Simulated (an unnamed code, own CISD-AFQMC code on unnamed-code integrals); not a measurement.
C4H6, SMILES `CC#CC` (charge 0, multiplicity 1).

Cartesian coordinates (Å):
```xyz
10

C      2.0470    -0.1994    -0.0642
C      0.5978    -0.0582    -0.0707
C     -0.5978     0.0582    -0.0761
C     -2.0470     0.1994    -0.0826
H      2.3504    -1.1245     0.4312
H      2.5212     0.6317     0.4627
H      2.4453    -0.2198    -1.0811
H     -2.4789    -0.2144    -0.9967
H     -2.4974    -0.3227     0.7646
H     -2.3407     1.2497    -0.0211
```
Charge 0, multiplicity 1.

Frozen-core correlation energies in cc-pVDZ at a geometry from B3LYP-D3(BJ)/def2-TZVP, on an HF energy of -154.92108 Ha (<S^2> = 0.00). Wave-function levels are from the unnamed code, the walk from an own CISD-AFQMC code on the unnamed code integrals (time step 0.005/Ha, trial state from CCSD amplitudes, largest double 0.05).

| level | correlation energy (mHa) |
|---|---|
| MP2 | -537.0 |
| CCSD | -578.6 |
| CCSD(T) | -599.0 |

**Question.** What correlation energy does phaseless AFQMC give, and where does it lie among these levels?

**Answer.** -600.8 ± 0.4 mHa (one standard error). AFQMC minus each level: MP2 -63.8 mHa, CCSD -22.2 mHa, CCSD(T) -1.8 mHa.
